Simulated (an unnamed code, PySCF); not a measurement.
Pulling on the C1–H3 bond in C2H2 (SMILES C#C) (multiplicity 1 held, fragments rigid). Energies count from the point at 1.063 Å.
Geometry at that point (charge 0, multiplicity 1):
```xyz
4

C      0.000     0.000    -0.598
C      0.000     0.000     0.598
H      0.000     0.000    -1.661
H      0.000     0.000     1.661
```

Restricted levels (R-, RO-) in cc, def2 and unpolarised 6-31G sets keep to the state of the molecule at rest. Unrestricted levels (U-) break spin symmetry where that is lower. Levels need not reach the same state.

Correlated levels freeze the cores. Rows in 6-31G* carry no dispersion term and start afresh at each structure (6-31G* with six Cartesian d functions).

The values were computed with the unnamed code with Gaussian orbitals; PySCF for 6-31G* rows. Values without a source in brackets are computed.

Energies in kJ/mol.

```csv
R (Å),R-r2SCAN/cc-pVTZ,R-B3LYP/6-31G*,U-SCS-MP2/cc-pVTZ,U-CCSD/cc-pVTZ,U-CCSD(T)/cc-pVTZ
0.850,134,143,135,134,136
0.956,27,29,27,27,27
1.063,0,0,0,0,0
1.169,18,17,19,18,18
1.275,60,59,61,61,59
1.435,143,142,146,144,141
1.594,233,231,248,233,228
1.860,372,369,492,376,367
2.125,486,483,584,481,473
2.444,589,589,623,546,545
2.869,681,685,639,569,572
3.401,744,757,643,573,578
```

Doubts at one or more of the structures used: a restricted determinant that unrestricted orbitals would lower (R-r2SCAN/cc-pVTZ, R-B3LYP/6-31G*); a spin-contaminated determinant (U-SCS-MP2/cc-pVTZ, U-CCSD/cc-pVTZ, U-CCSD(T)/cc-pVTZ); T1 above 0.05 (U-CCSD/cc-pVTZ, U-CCSD(T)/cc-pVTZ); the program's own flag: large difference (U-CCSD/cc-pVTZ, U-CCSD(T)/cc-pVTZ).
